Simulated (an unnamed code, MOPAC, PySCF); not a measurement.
CH4O (SMILES CO) and CH4O (SMILES CO) are pulled apart as rigid monomers along the line of their centres of mass, from the B3LYP-D3(BJ)/def2-TZVP minimum. Starting geometry (charge 0, multiplicity 1):
```csv
atom,x (Å),y (Å),z (Å)
C,0.6797,0.1544,-0.0606
O,-0.5137,0.2117,0.7240
H,1.0178,-0.8747,-0.2069
H,1.4433,0.6947,0.4946
H,0.5400,0.6363,-1.0319
H,-1.2129,-0.2705,0.2708
C,0.4891,0.1779,4.1591
O,0.3879,-0.8580,3.2013
H,1.0877,1.0234,3.7975
H,0.9830,-0.2352,5.0391
H,-0.4929,0.5586,4.4653
H,-0.0373,-0.5000,2.4055
```

Interaction energies with rigid monomers; basis-set methods are counterpoise corrected unless marked otherwise.

Correlated levels freeze the cores. Rows in 3-21G carry no dispersion term and start afresh at each structure. The state that PM7 reach isn't checked; PM7 holds dispersion and hydrogen-bond terms.

Codes used: the unnamed code with Gaussian orbitals; MOPAC for PM7 (differences of heats of formation); PySCF for 3-21G rows, the dispersion terms.

```json
[
 {"O2···H12 (Å)": "1.71", "PM7 (meV)": "-254.6", "r2SCAN-D4/def2-TZVPPD (meV)": "-236.8", "B3LYP/3-21G (no counterpoise) (meV)": "-576.4", "wB97X-V/def2-TZVPPD (meV)": "-213.3", "MP2/aug-cc-pVDZ (meV)": "-178.4"},
 {"O2···H12 (Å)": "1.89", "PM7 (meV)": "-207.1", "r2SCAN-D4/def2-TZVPPD (meV)": "-261.7", "B3LYP/3-21G (no counterpoise) (meV)": "-552.2", "wB97X-V/def2-TZVPPD (meV)": "-248.7", "MP2/aug-cc-pVDZ (meV)": "?"},
 {"O2···H12 (Å)": "2.16", "PM7 (meV)": "-200.4", "r2SCAN-D4/def2-TZVPPD (meV)": "-229.1", "B3LYP/3-21G (no counterpoise) (meV)": "-453.8", "wB97X-V/def2-TZVPPD (meV)": "-225.0", "MP2/aug-cc-pVDZ (meV)": "-212.0"},
 {"O2···H12 (Å)": "2.62", "PM7 (meV)": "?", "r2SCAN-D4/def2-TZVPPD (meV)": "-146.6", "B3LYP/3-21G (no counterpoise) (meV)": "-259.8", "wB97X-V/def2-TZVPPD (meV)": "-148.2", "MP2/aug-cc-pVDZ (meV)": "-142.8"},
 {"O2···H12 (Å)": "3.36", "PM7 (meV)": "-92.2", "r2SCAN-D4/def2-TZVPPD (meV)": "-67.3", "B3LYP/3-21G (no counterpoise) (meV)": "-74.8", "wB97X-V/def2-TZVPPD (meV)": "-68.9", "MP2/aug-cc-pVDZ (meV)": "-67.8"}
]
```

Problem. What belongs in the gaps?

Solution. 
- 2.62, PM7 (meV): -155.2
- 1.89, MP2/aug-cc-pVDZ (meV): -224.8
